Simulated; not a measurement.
Input:

Input:
```yaml
crystal:
  periodic: [false, false, false]
  atoms:
    - {symbol: S, position_ang: [-0.00000000, -0.00000000, -1.55168481]}
    - {symbol: C, position_ang: [0.00000000, 0.00000000, 0.00000000]}
    - {symbol: S, position_ang: [0.00000000, 0.00000000, 1.55168481]}
basis:
  gaussian:
    orbitals: def2-TZVPD
hamiltonian:
  xc: {name: revPBE}
total_charge: 1
magnetization: {spin_polarized: true, initial_magnetization: 1}
output: {forces: true}
```

Task: What final total energy does it print?

Result: -834.02267 Eh (revPBE/def2-TZVPD). The basis has 129 functions.
